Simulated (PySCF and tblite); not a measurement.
The numbers below are computed, except where a source is named.
2 diastereomers of C4H8F2, numbered alike:

```csv
isomer,SMILES,descriptors (one enantiomer)
A,[CH3:1][C@@H:2]([F:3])[C@H:4]([CH3:5])[F:6],"2R, 4S"
B,[CH3:1][C@H:2]([F:3])[C@H:4]([CH3:5])[F:6],"2S, 4S"
```

Each isomer is a Boltzmann average at 298.15 K over at most 5 conformers: PBE0-D3(BJ)/def2-SVP geometries, energies PBE0/def2-TZVP (D3(BJ) added where defined), GFN2-xTB thermal terms. Programs: PySCF with density fitting and tblite.

Rank the isomers by free energy at 298.15 K.


```
isomer  ΔG (kcal/mol)  ΔE, lowest conformer  conformers  largest weight %  rms dipole (D)
     A            0.0                   0.0           2                58            1.74
     B            0.7                   0.3           3                54            2.24
```

ΔG is for one enantiomer.

If they could interconvert freely, what would the mixture hold (chiral isomers as racemates)?

A 63 %, B 37 %. A racemate gains RT ln 2.

The run behind this (14 atoms in its input) needed 8.2 min of wall time on one thread of Intel Xeon Platinum 8124M, with a peak memory of 0.96 GiB. The host was shared, so the time is rough.
